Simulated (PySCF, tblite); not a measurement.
# C2H4Cl2O: deprotonation, part 4 of 4

tblite 0.8.0 and PySCF 2.14.0. Atoms count from 0. The steps go on from the part before.

### Step 34. Single point (C2H3Cl2O−, [O-]CC(Cl)Cl): wB97X-D3(BJ)/def2-SVP in toluene

Geometry: PBE0-D3(BJ)/def2-SVP.

Job settings and geometry (Å):

```
{"job": {"kind": "sp", "xc": "wB97X", "basis": "def2-SVP", "d3": "d3bj", "grid": 2, "solvent": "toluene"}, "charge": -1, "multiplicity": 1}
O     -0.759879     1.270560     0.706663
C     -0.736870     0.057407     0.262908
C      0.708327    -0.378572    -0.101315
Cl     0.883475    -2.156675    -0.519877
Cl     1.396810     0.593053    -1.450064
H     -1.341114    -0.206733    -0.678526
H     -1.030492    -0.799371     0.979810
H      1.369729    -0.198709     0.756740
```

Log:

```text
final grid: 73232 points
cycle   1  E = -1073.3380858702  dE = -5.612e-04  |g| = 2.342e-02  |ddm| = 1.695e-01
cycle   2  E = -1073.3381116200  dE = -2.575e-05  |g| = 2.127e-02  |ddm| = 4.382e-02
cycle   3  E = -1073.3382019193  dE = -9.030e-05  |g| = 2.917e-03  |ddm| = 3.084e-02
cycle   4  E = -1073.3382039139  dE = -1.995e-06  |g| = 1.141e-03  |ddm| = 4.966e-03
cycle   5  E = -1073.3382044171  dE = -5.032e-07  |g| = 3.227e-04  |ddm| = 2.896e-03
cycle   6  E = -1073.3382044706  dE = -5.347e-08  |g| = 1.037e-04  |ddm| = 1.117e-03
cycle   7  E = -1073.3382044791  dE = -8.474e-09  |g| = 3.969e-05  |ddm| = 4.846e-04
converged SCF energy = -1073.3382044791
```

Run time: 9.1 s. Hardware: 1 thread of Intel Xeon at 2.50GHz, shared host.

### Step 35. Single point (C₂H₃Cl₂O−, OC[C-](Cl)Cl): wB97X-D3(BJ)/def2-SVP

Geometry: PBE0-D3(BJ)/def2-SVP.

Job settings and geometry (Å):

```
{"job": {"kind": "sp", "xc": "wB97X", "basis": "def2-SVP", "d3": "d3bj", "grid": 2}, "charge": -1, "multiplicity": 1}
O     -0.885394     1.327818     0.494707
C     -0.687333    -0.035878     0.212779
C      0.800314    -0.363419     0.116976
Cl     0.787665    -2.117395    -0.524656
Cl     1.281815     0.707032    -1.452388
H     -0.252079     1.759881    -0.100893
H     -1.268119    -0.344131    -0.692145
H     -1.079926    -0.626606     1.061833
```

Log:

```text
coarse grid: 8368 points
cycle   1  E = -1073.0495546347  dE =  2.736e-01  |g| = 6.695e-01  |ddm| = 2.904e+00
cycle   2  E = -1073.0689187115  dE = -1.936e-02  |g| = 6.439e-01  |ddm| = 1.115e+00
cycle   3  E = -1073.1499784195  dE = -8.106e-02  |g| = 5.419e-02  |ddm| = 5.356e-01
cycle   4  E = -1073.1510164594  dE = -1.038e-03  |g| = 1.607e-02  |ddm| = 1.262e-01
cycle   5  E = -1073.1512225603  dE = -2.061e-04  |g| = 6.123e-03  |ddm| = 6.207e-02
cycle   6  E = -1073.1512702587  dE = -4.770e-05  |g| = 3.095e-03  |ddm| = 3.892e-02
cycle   7  E = -1073.1512812578  dE = -1.100e-05  |g| = 1.266e-03  |ddm| = 1.916e-02
cycle   8  E = -1073.1512829961  dE = -1.738e-06  |g| = 4.428e-04  |ddm| = 8.370e-03
final grid: 73232 points
cycle   9  E = -1073.2701553247  dE = -1.888e-05  |g| = 4.817e-03  |ddm| = 1.620e-02
cycle  10  E = -1073.2701562751  dE = -9.504e-07  |g| = 4.587e-03  |ddm| = 7.826e-03
cycle  11  E = -1073.2701599853  dE = -3.710e-06  |g| = 3.291e-04  |ddm| = 3.224e-03
cycle  12  E = -1073.2701600213  dE = -3.595e-08  |g| = 1.150e-04  |ddm| = 5.971e-04
cycle  13  E = -1073.2701600299  dE = -8.628e-09  |g| = 4.564e-05  |ddm| = 3.699e-04
converged SCF energy = -1073.2701600299
```

It took 11 s on 1 thread of Intel Xeon at 2.50GHz, shared host.

### Step 36. Single point (C2H3Cl2O−, OC[C-](Cl)Cl): wB97X-D3(BJ)/def2-SVP in toluene

Geometry: PBE0-D3(BJ)/def2-SVP.

The job, as its differences from that of step 35:

```diff
@@ -1,2 +1,2 @@
-{"job": {"kind": "sp", "xc": "wB97X", "basis": "def2-SVP", "d3": "d3bj", "grid": 2}, "charge": -1, "multiplicity": 1}
+{"job": {"kind": "sp", "xc": "wB97X", "basis": "def2-SVP", "d3": "d3bj", "grid": 2, "solvent": "toluene"}, "charge": -1, "multiplicity": 1}
 O     -0.885394     1.327818     0.494707
```

Log:

```text
final grid: 73232 points
cycle   1  E = -1073.3222785933  dE = -2.544e-04  |g| = 1.308e-02  |ddm| = 9.987e-02
cycle   2  E = -1073.3223020203  dE = -2.343e-05  |g| = 1.067e-02  |ddm| = 3.202e-02
cycle   3  E = -1073.3223338228  dE = -3.180e-05  |g| = 1.473e-03  |ddm| = 1.523e-02
cycle   4  E = -1073.3223349538  dE = -1.131e-06  |g| = 5.272e-04  |ddm| = 5.902e-03
cycle   5  E = -1073.3223351126  dE = -1.588e-07  |g| = 2.093e-04  |ddm| = 2.671e-03
cycle   6  E = -1073.3223351295  dE = -1.690e-08  |g| = 7.074e-05  |ddm| = 5.847e-04
cycle   7  E = -1073.3223351351  dE = -5.557e-09  |g| = 2.244e-05  |ddm| = 4.659e-04
converged SCF energy = -1073.3223351351
```

Run time: 8.3 s. Hardware: 1 thread of Intel Xeon at 2.50GHz, shared host.

### Step 37. Deprotonation: wB97X-D3(BJ)/def2-SVP

This step combines the energies above: geometries from PBE0-D3(BJ)/def2-SVP, zero-point and thermal terms from PBE0-D3(BJ)/def2-SVP.

Job settings and geometry (Å):

```
{"job": {"kind": "ac", "geom": {"xc": "PBE0", "basis": "def2-SVP", "d3": "d3bj", "grid": 1}, "hess": 1, "level": {"xc": "wB97X", "basis": "def2-SVP", "d3": "d3bj", "solvents": ["toluene"]}}, "charge": 0, "multiplicity": 1}
O     -0.781333     1.294045     0.653013
C     -0.698859    -0.022281     0.220892
C      0.734818    -0.425901    -0.083724
Cl     0.812970    -2.132174    -0.547639
Cl     1.382767     0.628362    -1.376916
H     -0.445263     1.852769    -0.059869
H     -1.311144    -0.235590    -0.677259
H     -1.062070    -0.670668     1.033497
H      1.387887    -0.279150     0.785379
```

Output (the driver's rows laid out field by field):

```text
deprotonation site by site, wB97X-D3(BJ)/def2-SVP // PBE0-D3(BJ)/def2-SVP

row 1
  formula                 C2H3Cl2O
  charge                  -1
  multiplicity            1
  smiles                  [O-]CC(Cl)Cl
  kept                    yes
  pieces                  1
  point_group             C1
  atom                    0
  element                 O
  electronic              1612.11
  enthalpy                1575.79
  free_energy             1543.34
  solution                toluene 1408.19
  share_gas               1.0
  share_solution          toluene 1.0

row 2
  formula                 C2H3Cl2O
  charge                  -1
  multiplicity            1
  smiles                  OC[C-](Cl)Cl
  kept                    yes
  pieces                  1
  point_group             C1
  atom                    2
  element                 C
  electronic              1646.37
  enthalpy                1613.79
  free_energy             1580.5
  solution                toluene 1452.75
  share_gas               3.089e-07
  share_solution          toluene 1.561e-08
```

Run time: 58 s. Hardware: 1 thread of Intel Xeon at 2.50GHz, shared host.

Energy needed to remove a proton (kJ/mol, gas phase, 298 K for the thermal columns):

```
site       product  electronic  enthalpy  free energy
  O0  [O-]CC(Cl)Cl      1612.1    1575.8       1543.3
  C2  OC[C-](Cl)Cl      1646.4    1613.8       1580.5
```

Free energies in a continuum (kJ/mol, same sign; the bare proton is left unsolvated, so these are no solution acidities or basicities): toluene: O0 1408.2, C2 1452.8.

### Step 38. Outcome

This closing draws on all 4 parts.

| quantity | value |
| --- | --- |
| strongest single infrared mode (GFN2-xTB) | 415 cm⁻¹, 150 km/mol |
| zero-point energy (GFN2-xTB) | 37.2 kcal/mol |
| point group | C1 |
| rotational constants (main isotopes) | 3.84, 2.38, 1.53 GHz |
| ΔH of deprotonation, O0 (M06-2X/ma-def2-TZVP) | 1508.4 kJ/mol |
| ΔH of deprotonation, C2 (M06-2X/ma-def2-TZVP) | 1551.0 kJ/mol |
| ΔH of deprotonation, O0 (wB97X-D3(BJ)/6-311++G(2d,2p)) | 1524.0 kJ/mol |
| ΔH of deprotonation, C2 (wB97X-D3(BJ)/6-311++G(2d,2p)) | 1568.5 kJ/mol |
| ΔH of deprotonation, O0 (wB97X-D3(BJ)/def2-SVP) | 1575.8 kJ/mol |
| ΔH of deprotonation, C2 (wB97X-D3(BJ)/def2-SVP) | 1613.8 kJ/mol |

In words: No mode is imaginary among the 21: a minimum at this level. The strongest single mode, at 415 cm⁻¹, moves mainly H5. Unscaled tight-binding wavenumbers are off by several per cent, some by more. Its intensities can rank the bands wrongly. Over 6 steps the energy fell by 0.019 eV; of the close pairs, C1–H6 changed most, 1.099 to 1.108 Å (PBE0/def2-SVP). At M06-2X/ma-def2-TZVP the ΔH of deprotonation runs from 1508.4 kJ/mol (O0) to 1551.0 kJ/mol (C2). At wB97X-D3(BJ)/6-311++G(2d,2p) the ΔH of deprotonation runs from 1524.0 kJ/mol (O0) to 1568.5 kJ/mol (C2). At wB97X-D3(BJ)/def2-SVP the ΔH of deprotonation runs from 1575.8 kJ/mol (O0) to 1613.8 kJ/mol (C2). def2-SVP has no diffuse functions, so free anions lie too high and their energies here are off.
